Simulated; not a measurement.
# Nudged elastic band run: CH4NS

Input:

```yaml
crystal:
  periodic: [false, false, false]
  atoms:
    - { symbol: "N", position_ang: [-0.536709, 0.206825, -0.769955] }
    - { symbol: C, position_ang: [0.416971, -0.043581, 0.283776] }
    - { symbol: S, position_ang: [0.907223, -1.764399, 0.472481] }
    - { symbol: H, position_ang: [-1.370862, -0.367044, -0.649539] }
    - { symbol: H, position_ang: [-0.824567, 1.186199, -0.774896] }
    - { symbol: H, position_ang: [0.082562, 0.217126, 1.319626] }
    - { symbol: H, position_ang: [1.325381, 0.564875, 0.118508] }
magnetization:
  spin_polarized: true
  initial_magnetization: 1
basis:
  gaussian: { orbitals: def2-SVP }
hamiltonian:
  xc: b3lyp
  dispersion: d4
neb:
  order_check: false
  images: 7
  f_tol: 0.05
  max_iterations: 14
  initial_path: idpp
  final_atoms:
    - { symbol: "N", position_ang: [-0.83081371, 0.07023185, -0.47665653] }
    - { symbol: C, position_ang: [0.31330212, -0.09179075, 0.38741959] }
    - { symbol: S, position_ang: [1.2521387, -1.60522961, 0.12882688] }
    - { symbol: H, position_ang: [-1.27415235, 0.97758508, -0.32681697] }
    - { symbol: H, position_ang: [-0.55972145, 0.00967619, -1.45775061] }
    - { symbol: H, position_ang: [-0.00823242, -0.05272895, 1.44438686] }
    - { symbol: H, position_ang: [1.1074781, 0.69225719, 0.30059177] }
```

Run as:

```bash
$ dft run input.yaml --threads 1 --pin off --max-ram 2048MiB --backend cpu --events-out ev --progress --plain --runs-dir out
```

Output, in part (warnings, iteration lines, the closing report on the highest movable image, with atoms numbered from 0):

```
NEB end point (image 0): max|allowed force component| = 7.825e-3 eV/Å (the criterion of neb.relax_end_points is 1.000e-2)
NEB end point (image 8): max|allowed force component| = 1.452e-2 eV/Å (the criterion of neb.relax_end_points is 1.000e-2)
NEB iter   1: max|band force component| = 8.148e-1 eV/Å  barrier→ = 0.1765 eV  barrier← = 0.1765 eV  Δτ_max = 0.1221 Å  (696 SCF iters)
NEB iter   2: max|band force component| = 3.470e-1 eV/Å  barrier→ = 0.1028 eV  barrier← = 0.1028 eV  CI = image 4  Δτ_max = 0.0139 Å  (317 SCF iters)
NEB iter   3: max|band force component| = 1.711e-1 eV/Å  barrier→ = 0.0977 eV  barrier← = 0.0977 eV  CI = image 4  Δτ_max = 0.0063 Å  (357 SCF iters)
NEB iter   4: max|band force component| = 2.843e-2 eV/Å  barrier→ = 0.0963 eV  barrier← = 0.0963 eV  CI = image 4  Δτ_max = 0.0000 Å  (731 SCF iters)
Total energy: -13421.37730854 eV, -493.2265187525 hartree
Atom 0 at    -0.685709     0.087727    -0.644719 Å, force    -0.010103    -0.001814    -0.012570 eV/Å
Atom 1 at     0.375352    -0.092388     0.309137 Å, force    -0.021795     0.026163     0.002576 eV/Å
Atom 2 at     1.469480    -1.535053     0.052340 Å, force     0.024727    -0.028435    -0.001619 eV/Å
Atom 3 at    -1.612115     0.023902    -0.234367 Å, force    -0.001581    -0.001618     0.007099 eV/Å
Atom 4 at    -0.610292     0.950949    -1.173729 Å, force     0.005542     0.004956     0.000466 eV/Å
Atom 5 at     0.000957    -0.208600     1.343291 Å, force     0.002202     0.000880     0.001445 eV/Å
Atom 6 at     1.062327     0.773463     0.348048 Å, force     0.001008    -0.000132     0.002603 eV/Å
Dipole moment:    -0.305227     0.495515     0.163475 e Å
```

The run converged. A vibrational analysis at the climbing image gives one clearly imaginary mode, 262i cm⁻¹: a first-order saddle point.

Final band (atoms are numbered from 1 in the order of the input):

```
image  path coordinate (Å)  energy (kJ/mol)  dihedral H5–N1–C2–S3 (°)
    0                 0.00              0.0                       176
    1                 0.30              1.3                      -168
    2                 0.60              4.5                      -151
    3                 0.90              7.9                      -134
    4                 1.20              9.3                      -117
    5                 1.50              7.9                      -102
    6                 1.80              4.5                       -86
    7                 2.10              1.3                       -71
    8                 2.40              0.0                       -56
```

The run took 7.4 min on 1 CPU thread of a shared host.
